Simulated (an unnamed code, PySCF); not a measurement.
Gas-phase reaction (SMILES): O (H2O) -> [OH] (HO) + H atom; the H-O bond at the site shown breaks (other sites are not compared here).

Structures are relaxed separately at B3LYP-D3(BJ)/def2-TZVP in the unnamed code. Cores are frozen in the correlated levels unless marked. UHF or UKS for open shells. No spin-orbit coupling. Non-relativistic. Basis-set limits of correlation are two-point, X^-3; Hartree-Fock from the larger set (for Q and 5 zeta extrapolated as (X+1)exp(-9√X)). Thermal terms are rigid-rotor harmonic-oscillator values from B3LYP-D3(BJ) frequencies (PySCF) at 298.15 K and 1 atm. 1 Eh = 627.5095 kcal/mol. Atoms have translation alone.

| species | E, CCSD(T)/CBS(cc-pVQZ,cc-pV5Z) (unnamed code) (Eh) | E, PBE0-D4/def2-TZVPD (unnamed code + dftd4) (Eh) | H - E (Eh) |
|---|---|---|---|
| O (H2O) | -76.37670 | -76.38102 | 0.02495 |
| [OH] (HO) | -75.67633 | -75.68764 | 0.01169 |
| H atom | -0.50000 | -0.50104 | 0.00236 |

Q: Work out ΔE and ΔH at 298.15 K at the first level, then ΔH at the second.

A: 
1. ΔE = [(-75.67633) + (-0.50000)] - [(-76.37670)] = 0.20037 Eh = 125.7 kcal/mol at CCSD(T)/CBS(cc-pVQZ,cc-pV5Z).
2. The terms H - E add up to -0.01090 Eh, so ΔH = (0.20037 + (-0.01090))×627.5095 = 118.9 kcal/mol.
3. At PBE0-D4/def2-TZVPD the same steps give ΔE = 120.7 and ΔH = 113.9 kcal/mol, a shift of -5.0 from the first level.
4. Tabulated enthalpies of formation (O (H2O) -57.8 kcal/mol, ATcT 1.112; [OH] (HO) 9.4 kcal/mol, G2/97 table; H atom 52.1 kcal/mol, ATcT 1.112) give ΔH = 119.3, so the errors are -0.4 and -5.4 kcal/mol; the tables hold anharmonic motion, scalar relativity, spin-orbit effects, which both levels lack, and core correlation, which the frozen-core level lacks. The G2/97 value for OH is older, and later work puts it lower by about as much as the first error. That small error therefore reflects the reference and not CCSD(T), while the much larger one of PBE0-D4 remains.
